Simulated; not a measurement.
Consider the hydrogenolysis of a C–O bond: `OC(O)F` + H₂ → `OCF` + H₂O.

Program: an electronic-structure code. Geometries: PBE0-D4/def2-TZVP. ΔE: electronic, gas phase. CBS: MP2 limit from def2 TZ/QZ plus the TZ coupled-cluster correction, frozen cores. This one scheme is used for every species. One conformer a species, not always the lowest.

| species | MP2/def2-QZVPP energy (Eh) |
| --- | --- |
| `OC(O)F` | -289.89820 |
| H₂ | -1.16658 |
| `OCF` | -214.73403 |
| H₂O | -76.34932 |

Problem. Work out ΔE.

Solution. ΔE = (-214.73403) + (-76.34932) − (-289.89820) − (-1.16658) = -0.01857 Eh = -48.8 kJ/mol. CCSD(T)/CBS gives -49.5 kJ/mol.

Problem. What do rigid-rotor, harmonic-oscillator terms from PBE0-D4/def2-TZVP frequencies (298.15 K, 1 bar) make of the CCSD(T)/CBS value? (Estimate.)

Solution. The calculation gave: ΔZPE = +18.2 kJ/mol, ΔH = -32.2 kJ/mol, ΔS = 35 J/(mol·K), ΔG = -42.7 kJ/mol.

Largest T1 diagnostic among the species: 0.011.

From r2SCAN to r2SCAN0 (25 % exact exchange), in def2-TZVPP and without D4, ΔE moves by −3.6 kJ/mol. In def2-TZVPP, CCSD(T) changes the Hartree–Fock value by +5.8 kJ/mol (the triples alone add +3.5 kJ/mol) and MP2 changes it by +4.7 kJ/mol.

Wall times of runs on species here (2 to 7 atoms): PBE0-D4/def2-TZVPP single point (4 runs), 0.05 to 2.1 s each; PBE0-D4/def2-TZVP vibrational analysis (4 runs), 0.15 to 60 s each. They ran on 2 threads of Arm Neoverse V1 (where recorded). Some hosts were shared with other jobs. The program was a development build.
